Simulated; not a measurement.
The input, for the program:

```yaml
crystal:
  periodic: [false, false, false]
  atoms:
    - {symbol: Si, position_ang: [0.000000, -0.098025, 1.897399]}
    - {symbol: Al, position_ang: [0.000000, 0.021319, -2.030873]}
    - {symbol: H, position_ang: [0.000000, 2.160695, 1.494799]}
basis:
  gaussian: {orbitals: 6-31G}
correlation: {method: sc_nevpt2, electrons: outside_noble_gas, active_space: {window: {electrons: 2, orbitals: 2}}}
```

```sh
$ dft run in.yaml --threads 1 --pin off --events-out ev --progress --plain --max-ram 2393MiB
```

Question: Roughly how long does this take on 1 thread of Arm Neoverse V1, shared host, and how much host memory?

Answer: 0.63 s wall and 0.15 GiB.

```
310 factors; integrals over basis functions are off by at most 1.7e-4 eV
mean field evaluation 1: about -14453.3300 eV, gradient 6.7e0 eV
mean field evaluation 2: about -14453.3303 eV, gradient 6.6e0 eV
mean field evaluation 4: about -14453.8644 eV, gradient 6.8e-1 eV
mean field evaluation 8: about -14453.8726 eV, gradient 2.8e-4 eV
mean field evaluation 16: about -14453.7129 eV, gradient 1.7e0 eV
mean field -14453.87255083 eV, -531.1700190564 hartree, gradient 6.5e-6 eV, S^2 0.000000; 4 other end points of the search recorded, 0 dependent functions left out; unrestricted orbitals would lower it
reference -14453.87255083 eV, -531.1700190564 hartree; 14, 14 occupied and 14, 14 virtual orbitals, 310 factors
state -14454.80967222 eV, -531.2044576323 hartree
state -14454.80967222 eV, -531.2044576323 hartree; corrected -14456.41871971 eV, -531.2635890368 hartree
state -14454.72966503 eV, -531.2015174223 hartree
state -14454.72966503 eV, -531.2015174223 hartree; corrected -14456.35895505 eV, -531.2613927260 hartree
state -14454.80967222 eV, -531.2044576323 hartree; corrected -14456.41871971 eV, -531.2635890368 hartree
state -14454.23114134 eV, -531.1831970146 hartree
state -14454.23114134 eV, -531.1831970146 hartree; corrected -14456.11307039 eV, -531.2523566316 hartree
state -14454.80967222 eV, -531.2044576323 hartree; corrected -14456.41871971 eV, -531.2635890368 hartree
2 active orbitals were swapped for others, from the solution at -14454.72966321 eV, -531.2015173551 hartree to that at -14454.80966485 eV, -531.2044573615 hartree; typed "places" are swapped only where nearly empty or full, and so, without "given_window_search", are "orbital_numbers", "shells" and a window whose orbitals a file names under [Active]
Total energy: -14456.41871971 eV, -531.2635890368 hartree
```

Natural occupations: 1.8549 0.1451.

For the same geometry and basis full CI lies 1007.6 meV lower.
